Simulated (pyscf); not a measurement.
## Routes from `[O]=[Ga][OH]` + `[OH2]`

Candidate steps break at most two bonds and form at most two. Each was searched with GFN2-xTB (tblite) first. Single points on ωB97X-D3(BJ)/def2-SVP structures (PySCF, gas phase). Correlated levels are frozen-core, on RHF or UHF. ΔMP2 is the change of the MP2 total energy from the triple- to the quadruple-zeta basis. Energies: CCSD(T)/def2-TZVPP + ΔMP2(QZVPP), kcal/mol, from the separated reactants, singlet surface; ΔG‡ with ideal gas, 1 atm, RRHO with modes under 100 cm⁻¹ raised to 100, one conformer, R ln 2 for chiral ones without a mode under 150 cm⁻¹.

| products | type | ΔE‡ | ΔE | ΔG‡ 298 K | ΔG‡ 900 K | ν‡ (cm⁻¹) |
|---|---|---|---|---|---|---|
| HO–Ga(OH)–OH | addition across a multiple bond or ene-type step | -12.9 | -66.4 | -3.7 | 16.3 | 629i |
| O=Ga–OH + H₂O | four-centre exchange | -0.7 | 0.0 | – | – | 1068i |

A dash marks a saddle under its separated products, where this table gives no free-energy barrier. Row 1: On the reactant side the descent ends in an adduct with a Ga–O contact, 17.5 kcal/mol under the separated species and 1.5 kcal/mol under the saddle at ωB97X-D3(BJ)/def2-TZVP. Row 2: On the reactant side the descent ends in an adduct with a Ga–O contact, 18.3 kcal/mol under the separated species and 15.5 kcal/mol under the saddle at ωB97X-D3(BJ)/def2-TZVP. On the product side the descent ends in an adduct with a Ga–O contact, 18.3 kcal/mol under the separated species and 15.5 kcal/mol under the saddle at ωB97X-D3(BJ)/def2-TZVP. 

Plain bond fissions and candidates not yet searched are not listed, and one of them may be faster. Each barrier is that of the saddle found; lower ones may exist. The CCSD(T) − MP2 part came from the unnamed code, without density fitting, on the same reference. The frozen core leaves the outer d or s,p core shells of the metals and heavy elements correlated in the MP2 and CC values, and def2-TZVPP describes them poorly, which can shift differences by a few kcal/mol. Elements up to Kr have no core potential and no relativistic terms here.
